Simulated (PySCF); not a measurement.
# Cl2 (chlorine): NEVPT2(4,4)/DZVP (density fitting with cc-pvdz-jkfit, 2 states averaged)

Aim: the energy change on altering one bond length of Cl2 (chlorine) at NEVPT2(4,4)/DZVP (density fitting with cc-pvdz-jkfit, 2 states averaged), from 2 runs. The job is set up through a Python script.

The calculation is run with PySCF 2.14.0.

8 further runs of the same task are left out: 2 that didn't finish, 6 set aside as unsound or not needed.

## Step 1: The structure to begin with

Cl2 has 2 atoms, charge 0, and is taken as a singlet. As SMILES, `ClCl`. Geometry: relaxed at GFN2-xTB.

Bond lengths: Cl1–Cl2 2.016 Å.

## Step 2: The excited states at NEVPT2(4,4)/DZVP (density fitting with cc-pvdz-jkfit, 2 states averaged)

File input.py:

```python
# ClCl
import numpy
from pyscf import gto, scf, mp, mcscf, mrpt

molecule = gto.Mole()
molecule.atom = '''
Cl
Cl 1 2.015612
'''
molecule.max_memory = 1860
molecule.verbose = 3
molecule.basis = 'dzvp'
molecule.spin = 0
molecule.build()

mf = scf.RHF(molecule)
mf = mf.density_fit(auxbasis='cc-pvdz-jkfit')
mf.kernel()

pt = mp.MP2(scf.addons.convert_to_uhf(mf)).run()
noons, natorbs = mcscf.addons.make_natural_orbitals(pt)
print('natural occupations', numpy.round(noons[:40], 4))
cas = mcscf.CASSCF(mf, 4, 4)
cas.fix_spin_(ss=0.0)
cas = cas.state_average_([1 / 2] * 2)
cas.kernel(natorbs)
ci2 = mcscf.CASCI(mf, cas.ncas, cas.nelecas)
ci2.fix_spin_(ss=0.0)
ci2.fcisolver.nroots = 2
ci2.kernel(cas.mo_coeff)
states = [ci2.e_tot[i] + mrpt.NEVPT(ci2, root=i).kernel() for i in range(2)]
etot = states[0]
print('E(%s) = %.9f' % ('NEVPT2', etot))

roots = (numpy.array(states[1:]) - states[0]) * 27.211386
print('state  energy (Eh)  excitation (eV)')
for i, e in enumerate(states):
    print('%3d %16.8f %9.4f' % (i, e, (e - states[0]) * 27.211386))
```

Command:

```
$ OMP_NUM_THREADS=1 python input.py
```

Output:

```text
converged SCF energy = -918.80694066726
E(DFUMP2) = -919.074255048782  E_corr = -0.26731438152252
E(SCS-DFUMP2) = -919.067940726338  E_corr = -0.261000059078503
natural occupations [2.0000e+00 2.0000e+00 1.9999e+00 1.9999e+00 1.9999e+00 1.9999e+00
 1.9999e+00 1.9999e+00 1.9998e+00 1.9998e+00 1.9878e+00 1.9811e+00
 1.9758e+00 1.9758e+00 1.9688e+00 1.9688e+00 1.9467e+00 4.7900e-02
 1.4300e-02 1.4300e-02 1.2100e-02 1.0000e-02 1.0000e-02 9.9000e-03
 9.9000e-03 9.9000e-03 9.9000e-03 8.9000e-03 8.9000e-03 6.0000e-03
 5.8000e-03 5.8000e-03 5.4000e-03 4.2000e-03 3.0000e-03 3.0000e-04]
CASSCF energy = -918.746276659387
CASCI E = -918.746276659387  E(CI) = -4.31630742830964  S^2 = 0.0000000
CASCI state-averaged energy = -918.746276659387
CASCI energy for each state
  State 0 weight 0.5  E = -918.835425094857 S^2 = 0.0000000
  State 1 weight 0.5  E = -918.657128223917 S^2 = 0.0000000

WARN: Mulitple states found in CASCI solver. First state is used to compute the Fock matrix and natural orbitals in active space.

CASCI state   0  E = -918.835425094876  E(CI) = -4.40545586379847  S^2 = 0.0000000
CASCI state   1  E = -918.657128223918  E(CI) = -4.22715899284049  S^2 = 0.0000000
Sr    (-1)',   E = -0.00546492493096
Si    (+1)',   E = -0.00082786623547
Sijrs (0)  ,   E = -0.08327944641756
Sijr  (+1) ,   E = -0.02346100203237
Srsi  (-1) ,   E = -0.06953195745187
Srs   (-2) ,   E = -0.01529919442000
Sij   (+2) ,   E = -0.00326797744030
Sir   (0)' ,   E = -0.04193669455533
Nevpt2 Energy = -0.243069063483853
Sr    (-1)',   E = -0.01076032478184
Si    (+1)',   E = -0.02077759190799
Sijrs (0)  ,   E = -0.08381878965575
Sijr  (+1) ,   E = -0.03308463406322
Srsi  (-1) ,   E = -0.07472675177900
Srs   (-2) ,   E = -0.01725826845438
Sij   (+2) ,   E = -0.00266492764844
Sir   (0)' ,   E = -0.04260103959249
Nevpt2 Energy = -0.285692327883108
E(NEVPT2) = -919.078494158
state  energy (Eh)  excitation (eV)
  0    -919.07849416    0.0000
  1    -918.94282055    3.6919
```

Wall time 1.5 s (1 thread of Intel Xeon 6975P-C (Granite Rapids), shared host); peak memory 0.13 GiB.

## Step 3: The distorted shape at the same level

File calc.py:

```python
import numpy
from pyscf import gto, scf, mp, mcscf, mrpt

molecule = gto.Mole()
molecule.atom = '''
Cl
Cl 1 2.050108
'''
molecule.verbose = 3
molecule.charge = 0
molecule.max_memory = 1860
molecule.basis = 'dzvp'
molecule.build()

mf = scf.RHF(molecule)
mf = mf.density_fit(auxbasis='cc-pvdz-jkfit')
mf.kernel()

pt = mp.MP2(scf.addons.convert_to_uhf(mf)).run()
noons, natorbs = mcscf.addons.make_natural_orbitals(pt)
print('natural occupations', numpy.round(noons[:40], 4))
cas = mcscf.CASSCF(mf, 4, 4)
cas.fix_spin_(ss=0.0)
cas = cas.state_average_([1 / 2] * 2)
cas.kernel(natorbs)
ci2 = mcscf.CASCI(mf, cas.ncas, cas.nelecas)
ci2.fix_spin_(ss=0.0)
ci2.fcisolver.nroots = 2
ci2.kernel(cas.mo_coeff)
states = [ci2.e_tot[i] + mrpt.NEVPT(ci2, root=i).kernel() for i in range(2)]
etot = states[0]
print('E = %.10f Eh' % etot)

roots = (numpy.array(states[1:]) - states[0]) * 27.211386
print('state  energy (Eh)  excitation (eV)')
for i, e in enumerate(states):
    print('%3d %16.8f %9.4f' % (i, e, (e - states[0]) * 27.211386))
```

Command:

```
$ OMP_NUM_THREADS=1 python calc.py
```

Output:

```text
converged SCF energy = -918.806208370556
E(DFUMP2) = -919.074319000098  E_corr = -0.268110629541906
E(SCS-DFUMP2) = -919.068245430598  E_corr = -0.262037060041617
natural occupations [2.0000e+00 2.0000e+00 1.9999e+00 1.9999e+00 1.9999e+00 1.9999e+00
 1.9999e+00 1.9999e+00 1.9998e+00 1.9998e+00 1.9876e+00 1.9810e+00
 1.9757e+00 1.9757e+00 1.9688e+00 1.9688e+00 1.9444e+00 5.0500e-02
 1.4300e-02 1.4300e-02 1.1900e-02 9.9000e-03 9.9000e-03 9.9000e-03
 9.9000e-03 9.9000e-03 9.9000e-03 8.9000e-03 8.9000e-03 6.0000e-03
 5.9000e-03 5.9000e-03 5.5000e-03 4.3000e-03 3.2000e-03 3.0000e-04]
CASSCF energy = -918.750934356708
CASCI E = -918.750934356708  E(CI) = -4.30273048385538  S^2 = 0.0000000
CASCI state-averaged energy = -918.750934356708
CASCI energy for each state
  State 0 weight 0.5  E = -918.836533962595 S^2 = 0.0000000
  State 1 weight 0.5  E = -918.665334750821 S^2 = 0.0000000

WARN: Mulitple states found in CASCI solver. First state is used to compute the Fock matrix and natural orbitals in active space.

CASCI state   0  E = -918.836533962635  E(CI) = -4.38833008978213  S^2 = 0.0000000
CASCI state   1  E = -918.665334750814  E(CI) = -4.21713087796195  S^2 = 0.0000000
Sr    (-1)',   E = -0.00520390954289
Si    (+1)',   E = -0.00083904607717
Sijrs (0)  ,   E = -0.08302068375004
Sijr  (+1) ,   E = -0.02361880834938
Srsi  (-1) ,   E = -0.06933953376376
Srs   (-2) ,   E = -0.01522548977582
Sij   (+2) ,   E = -0.00318705383306
Sir   (0)' ,   E = -0.04180006700216
Nevpt2 Energy = -0.242234592094268
Sr    (-1)',   E = -0.01058659532909
Si    (+1)',   E = -0.02186568048637
Sijrs (0)  ,   E = -0.08355942568467
Sijr  (+1) ,   E = -0.03332968167918
Srsi  (-1) ,   E = -0.07446962842307
Srs   (-2) ,   E = -0.01721160304124
Sij   (+2) ,   E = -0.00258051720677
Sir   (0)' ,   E = -0.04265128763109
Nevpt2 Energy = -0.286254419481479
E = -919.0787685547 Eh
state  energy (Eh)  excitation (eV)
  0    -919.07876855    0.0000
  1    -918.95158917    3.4607
```

Run time: 1.6 s. Hardware: 1 thread of Intel Xeon 6975P-C (Granite Rapids), shared host; peak memory 0.13 GiB.

## Step 4: Results

At NEVPT2(4,4)/DZVP (density fitting with cc-pvdz-jkfit, 2 states averaged):

| quantity | value |
| --- | --- |
| first shape: energy of the lowest of 2 roots | -919.07849 Eh |
| first shape: dipole moment (Hartree–Fock density) | 0.00 D |
| first shape: HOMO energy (Hartree–Fock orbitals) | -12.33 eV |
| first shape: LUMO energy (Hartree–Fock orbitals) | 0.53 eV |
| first shape: HOMO–LUMO gap (Hartree–Fock orbitals) | 12.86 eV |
| first shape: lowest excitation energy within this active space | 3.69 eV |
| distorted shape: energy of the lowest of 2 roots | -919.07877 Eh |
| distorted shape: dipole moment (Hartree–Fock density) | 0.00 D |
| distorted shape: HOMO energy (Hartree–Fock orbitals) | -12.43 eV |
| distorted shape: LUMO energy (Hartree–Fock orbitals) | 0.20 eV |
| distorted shape: HOMO–LUMO gap (Hartree–Fock orbitals) | 12.63 eV |
| distorted shape: lowest excitation energy within this active space | 3.46 eV |
| energy change with the Cl1–Cl2 bond stretched from 2.016 to 2.050 Å | -0.007 eV |

In words: With the Cl1–Cl2 bond stretched from 2.016 to 2.050 Å the energy falls by 0.01 eV (0.2 kcal/mol). The first shape isn't relaxed at this level, so the change isn't measured from a minimum.
